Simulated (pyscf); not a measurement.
PySCF, gas phase, ωB97X-D3(BJ)/def2-SVP geometries.

### Question
Estimate the classical barrier height and the reaction energy of hydrogen chloride (HCl) + H₂N–Ge(Cl)(Cl)–Cl → Cl–Ge(Cl)(Cl)–Cl + ammonia (NH₃) at ωB97M-D3(BJ)/def2-TZVP. The step runs on the singlet surface, breaks Cl–H, Ge–N and forms Cl–Ge, H–N; take the separated reactants as zero.

### Answer
ΔE‡ = 0.31 eV, ΔE = -0.45 eV. Zero-point energy shifts the barrier by +0.05 eV. It is a four-centre exchange, with an imaginary mode of 613i cm⁻¹. On the reactant side the descent ends in a complex, 0.25 eV under the separated species and 0.49 eV under the saddle at ωB97X-D3(BJ)/def2-TZVP. On the product side the descent ends in an adduct with a Ge–N contact, 0.07 eV over the separated species and 0.69 eV under the saddle at ωB97X-D3(BJ)/def2-TZVP. What is counted as broken (Ge–N) persists as a longer contact in the product adduct; parting that adduct is a step of its own. This is the saddle that the search found; another between the same sides may lie lower. Elements up to Kr have no core potential and no relativistic terms here.
